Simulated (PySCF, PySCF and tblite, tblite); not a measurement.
# 2-chloro-3-methylbutane (C₅H₁₁Cl): a path driven as rotation about a bond, and NMR exchange, part 2 of 2

PySCF and tblite. Atoms count from 0. The steps go on from the part before.

## 7. Shieldings, saddle of leg 1: PBE0/pcSseg-1

Job settings and geometry (Å):

```
{"job": {"kind": "nmr", "xc": "PBE0", "basis": "pcSseg-1", "pop": false}, "charge": 0, "multiplicity": 1}
C     -1.279520     1.243994     0.188163
C     -0.493117    -0.064400     0.150032
C     -1.214149    -1.076085    -0.741512
C      0.975719     0.083791    -0.310723
C      1.963291    -0.341492     0.763704
Cl     1.395392     1.759110    -0.805645
H     -2.279707     1.054319     0.571609
H     -1.367250     1.671509    -0.807417
H     -0.795714     1.970223     0.835947
H     -0.471915    -0.463257     1.170407
H     -2.226411    -1.241040    -0.380395
H     -0.692942    -2.031079    -0.744018
H     -1.271066    -0.707902    -1.763523
H      1.138350    -0.507501    -1.215487
H      2.985823    -0.237294     0.408044
H      1.790733    -1.383720     1.026065
H      1.842484     0.270824     1.654747
```

The log of the run:

```text
coarse grid: 13880 points
cycle   1  E = -656.8342937284  dE =  3.938e-01  |g| = 4.142e-01  |ddm| = 3.408e+00
cycle   2  E = -656.8321080587  dE =  2.186e-03  |g| = 4.445e-01  |ddm| = 7.493e-01
cycle   3  E = -656.8807481520  dE = -4.864e-02  |g| = 3.619e-02  |ddm| = 3.612e-01
cycle   4  E = -656.8809698414  dE = -2.217e-04  |g| = 2.072e-02  |ddm| = 5.018e-02
cycle   5  E = -656.8810687851  dE = -9.894e-05  |g| = 4.601e-03  |ddm| = 2.108e-02
cycle   6  E = -656.8810739192  dE = -5.134e-06  |g| = 1.474e-03  |ddm| = 7.249e-03
final grid: 126880 points
cycle   7  E = -656.9173608791  dE = -4.673e-05  |g| = 9.807e-03  |ddm| = 3.261e-02
cycle   8  E = -656.9173479386  dE =  1.294e-05  |g| = 1.200e-02  |ddm| = 1.929e-02
cycle   9  E = -656.9173851531  dE = -3.721e-05  |g| = 1.268e-03  |ddm| = 1.185e-02
cycle  10  E = -656.9173854924  dE = -3.393e-07  |g| = 2.762e-04  |ddm| = 1.547e-03
cycle  11  E = -656.9173855099  dE = -1.753e-08  |g| = 5.823e-05  |ddm| = 2.309e-04
cycle  12  E = -656.9173855107  dE = -7.332e-10  |g| = 1.750e-05  |ddm| = 7.203e-05
converged SCF energy = -656.9173855107

GIAO shielding tensors (ppm)
atom      isotropic    diamagn.    paramagn.     s11        s22        s33       span
  0 C      163.193     246.358     -83.165    149.230    163.598    176.752     27.521
  1 C      148.563     245.656     -97.092    130.676    145.959    169.056     38.380
  2 C      161.219     247.962     -86.743    140.196    158.189    185.270     45.074
  3 C      117.920     245.380    -127.461     82.008    123.082    148.669     66.661
  4 C      156.570     247.278     -90.708    131.829    155.573    182.306     50.477
  5 Cl     801.123    1148.069    -346.946    637.405    737.495   1028.469    391.064
  6 H       30.866      29.787       1.079     26.288     28.346     37.965     11.677
  7 H       30.631      30.326       0.306     26.621     29.874     35.399      8.779
  8 H       30.141      30.180      -0.039     25.056     29.499     35.869     10.813
  9 H       30.260      33.183      -2.922     26.449     29.703     34.629      8.179
 10 H       30.723      30.151       0.572     26.020     28.140     38.009     11.989
 11 H       30.646      30.743      -0.097     26.030     28.809     37.100     11.070
 12 H       30.797      30.688       0.109     27.158     29.195     36.038      8.880
 13 H       28.074      31.743      -3.669     24.190     27.465     32.567      8.377
 14 H       30.140      29.141       0.999     25.373     28.093     36.955     11.581
 15 H       30.395      30.188       0.208     25.626     28.313     37.247     11.621
 16 H       30.251      30.050       0.201     26.982     28.643     35.127      8.145
```

Wall time 18 s (1 thread of Arm Neoverse V1, shared host); peak memory 0.83 GiB.

In short: HOMO -8.15 eV, LUMO 1.10 eV; dipole 2.13 D.

## 8. Shieldings, end: PBE0/pcSseg-1

Job settings and geometry (Å):

```
{"job": {"kind": "nmr", "xc": "PBE0", "basis": "pcSseg-1", "pop": false}, "charge": 0, "multiplicity": 1}
C     -1.059782     1.019401     0.554895
C     -0.511222    -0.328973     0.094854
C     -1.351017    -0.878126    -1.057381
C      0.967899    -0.261831    -0.301812
C      1.899047     0.134670     0.831264
Cl     1.199575     0.896332    -1.654732
H     -2.119728     0.928852     0.779334
H     -0.936066     1.762899    -0.228358
H     -0.552862     1.366776     1.451087
H     -0.569057    -1.035807     0.932091
H     -2.388089    -0.985385    -0.749308
H     -0.983940    -1.852481    -1.373223
H     -1.312448    -0.202092    -1.907810
H      1.271119    -1.232147    -0.706980
H      2.934523     0.080969     0.503324
H      1.764061    -0.544584     1.670818
H      1.698029     1.149953     1.161821
```

The log of the run:

```text
coarse grid: 13880 points
cycle   1  E = -656.8420746069  dE =  4.034e-01  |g| = 4.162e-01  |ddm| = 3.401e+00
cycle   2  E = -656.8395493483  dE =  2.525e-03  |g| = 4.470e-01  |ddm| = 7.565e-01
cycle   3  E = -656.8889286750  dE = -4.938e-02  |g| = 3.477e-02  |ddm| = 3.720e-01
cycle   4  E = -656.8891364903  dE = -2.078e-04  |g| = 1.899e-02  |ddm| = 4.775e-02
cycle   5  E = -656.8892187714  dE = -8.228e-05  |g| = 4.617e-03  |ddm| = 1.923e-02
cycle   6  E = -656.8892237806  dE = -5.009e-06  |g| = 1.395e-03  |ddm| = 6.478e-03
final grid: 126880 points
cycle   7  E = -656.9255834811  dE = -4.854e-05  |g| = 9.766e-03  |ddm| = 3.262e-02
cycle   8  E = -656.9255709403  dE =  1.254e-05  |g| = 1.190e-02  |ddm| = 1.890e-02
cycle   9  E = -656.9256072684  dE = -3.633e-05  |g| = 1.282e-03  |ddm| = 1.146e-02
cycle  10  E = -656.9256076092  dE = -3.408e-07  |g| = 2.777e-04  |ddm| = 1.515e-03
cycle  11  E = -656.9256076270  dE = -1.776e-08  |g| = 5.798e-05  |ddm| = 2.472e-04
cycle  12  E = -656.9256076277  dE = -7.342e-10  |g| = 1.713e-05  |ddm| = 7.151e-05
converged SCF energy = -656.9256076277

GIAO shielding tensors (ppm)
atom      isotropic    diamagn.    paramagn.     s11        s22        s33       span
  0 C      171.956     247.625     -75.668    160.781    165.762    189.326     28.545
  1 C      148.139     246.308     -98.169    137.643    144.755    162.018     24.375
  2 C      162.934     246.765     -83.830    141.159    159.199    188.445     47.287
  3 C      117.397     247.648    -130.251     84.845    122.312    145.033     60.188
  4 C      160.338     246.850     -86.512    136.537    156.867    187.611     51.074
  5 Cl     841.713    1148.260    -306.547    687.351    773.361   1064.427    377.076
  6 H       31.078      30.281       0.797     26.241     28.829     38.165     11.924
  7 H       30.342      30.457      -0.115     25.384     31.215     34.427      9.043
  8 H       30.681      30.891      -0.211     25.135     29.462     37.445     12.309
  9 H       30.105      32.861      -2.756     26.326     28.184     35.805      9.479
 10 H       30.778      29.776       1.002     26.013     28.383     37.937     11.925
 11 H       30.816      30.135       0.681     26.294     28.024     38.131     11.837
 12 H       30.194      30.118       0.076     25.636     30.798     34.149      8.513
 13 H       27.769      32.017      -4.248     24.924     25.557     32.827      7.903
 14 H       29.949      28.896       1.052     25.274     27.885     36.687     11.414
 15 H       30.630      30.012       0.618     25.754     27.872     38.265     12.511
 16 H       30.084      30.125      -0.041     26.332     29.431     34.489      8.157
```

Run time: 18 s. Hardware: 1 thread of Arm Neoverse V1, shared host; peak memory 0.77 GiB.

This run: HOMO -8.24 eV, LUMO 1.18 eV; dipole 2.13 D.

## 9. Kinetics and line shapes

Job settings and geometry (Å):

```
{"job": {"smiles": "CC(C)C(C)Cl", "charge": 0, "mult": 1, "motion": "rotation", "what": "crowded single bond", "atoms": [1, 3], "drives": [{"terms": [["t", [0, 1, 3, 4], 0.1111111111111111], ["t", [0, 1, 3, 5], 0.1111111111111111], ["t", [0, 1, 3, 13], 0.1111111111111111], ["t", [2, 1, 3, 4], 0.1111111111111111], ["t", [2, 1, 3, 5], 0.1111111111111111], ["t", [2, 1, 3, 13], 0.1111111111111111], ["t", [9, 1, 3, 4], 0.1111111111111111], ["t", [9, 1, 3, 5], 0.1111111111111111], ["t", [9, 1, 3, 13], 0.1111111111111111]], "by": -120, "n": 8}], "study": "path", "level": {"kind": "nmr", "xc": "PBE0", "basis": "pcSseg-1"}, "fields": [60, 270, 500], "first": 2, "seed": 196, "kind": "path"}, "charge": 0, "multiplicity": 1}
C     -1.405940     1.294757    -0.228394
C     -0.511062     0.171154     0.293004
C     -1.011047    -1.171371    -0.242390
C      0.947516     0.405251    -0.110866
C      1.902965    -0.687350     0.337430
Cl     1.515063     1.950897     0.614915
H     -2.430671     1.141543     0.101104
H     -1.392972     1.314417    -1.316451
H     -1.069267     2.260506     0.138318
H     -0.563853     0.157419     1.387049
H     -2.074733    -1.270838    -0.040707
H     -0.499952    -2.005303     0.229730
H     -0.860438    -1.231231    -1.318296
H      1.017153     0.551992    -1.192585
H      2.930490    -0.387728     0.144642
H      1.707800    -1.606193    -0.209368
H      1.791949    -0.875889     1.402956
```

The log of the run:

```text
stationary points (kcal/mol above the start)
  n  kind          group   xTB      DFT    lowest mode
  0  minimum      C1       0.00     0.00      69.4
  1  saddle       C1       3.15     4.71     -70.7
  2  minimum      C1       0.03    -0.67      73.0

GFN2-xTB energies: T/K, barrier G, reaction G (kcal/mol), k forward, k back (1/s)
 150.00     3.46    -0.03   2.85e+07   2.61e+07
 200.00     3.59    -0.03   4.94e+08   4.55e+08
 250.00     3.74    -0.04   2.78e+09   2.56e+09
 298.15     3.90    -0.05   8.57e+09   7.92e+09
 350.00     4.08    -0.05   2.06e+10    1.9e+10
 400.00     4.27    -0.06   3.89e+10    3.6e+10
 500.00     4.66    -0.08    9.6e+10   8.89e+10

PBE0/pcSseg-1 + D3(BJ) energies: T/K, barrier G, reaction G (kcal/mol), k forward, k back (1/s)
 150.00     5.01    -0.72   1.55e+05   1.39e+04
 200.00     5.15    -0.72   9.89e+06    1.6e+06
 250.00     5.30    -0.73   1.22e+08   2.79e+07
 298.15     5.46    -0.74   6.22e+08   1.79e+08
 350.00     5.64    -0.75    2.2e+09   7.53e+08
 400.00     5.82    -0.75    5.5e+09   2.13e+09
 500.00     6.21    -0.77   2.01e+10   9.27e+09
```

Barriers by level (kcal/mol; entropies in cal/(mol K)). Zero-point and thermal terms come from xTB in every row. ΔG‡ leaves symmetry out; the rate counts one path; effective ΔG‡, where given, is the barrier that would give that rate by Eyring's equation alone:

```csv
level,ΔE‡,with zero-point,ΔH‡,ΔS‡,ΔG‡ (298 K),ΔE of reaction,k at 298 K (1/s),effective ΔG‡
GFN2-xTB,3.15,3.23,2.63,-4.2,3.90,0.02,8.6e+09,3.90
PBE0/pcSseg-1 + D3(BJ),4.71,4.79,4.19,-4.2,5.46,-0.67,6.2e+08,5.46
```

Sites that the driver pairs across this motion, and where their lines would merge (no couplings; faster rotations or exchange between molecules can average them sooner):

```csv
nucleus,sites: shielding (ppm),proton frequency (MHz),spread (Hz),coalescence (K),lines at 298 K
¹³C,C0: 162.5; C0 (end): 172.0,500,1185,not given,–
¹³C,C1: 144.9; C1 (end): 148.1,500,402,not given,–
¹H,H13: 28.36; H13 (end): 27.77,500,298,not given,–
¹³C,C2: 165.3; C2 (end): 162.9,500,294,not given,–
¹H,"H6, H7, H8: 30.50; H6, H7, H8 (end): 30.70",500,102,not given,–
¹H,"H10, H11, H12: 30.78; H10, H11, H12 (end): 30.60",500,93,not given,–
¹H,H9: 30.25; H9 (end): 30.11,500,74,not given,–
¹³C,C3: 116.9; C3 (end): 117.4,500,61,not given,–
```

A dash: the driver gave no coalescence for this row (it judged the minor form too scarce).

Rows that set an atom against itself at the end compare its shielding in the two forms.

## 10. What came out

What follows sums up all 2 parts.

```
                        quantity                             value
barrier (PBE0/pcSseg-1 + D3(BJ))  ΔE‡ 4.7, ΔG‡(298 K) 5.5 kcal/mol
              barrier (GFN2-xTB)                  ΔE‡ 3.1 kcal/mol
                   rate at 298 K                       6.2e+08 s⁻¹
                 end of the path      -0.7 kcal/mol from the start
```

The barrier is 4.7 kcal/mol at the DFT level (xTB: 3.1); with thermal terms and the count of paths the DFT value gives a rate of 6.2e+08 s⁻¹ at 298 K. An error of 1.4 kcal/mol changes that rate tenfold.
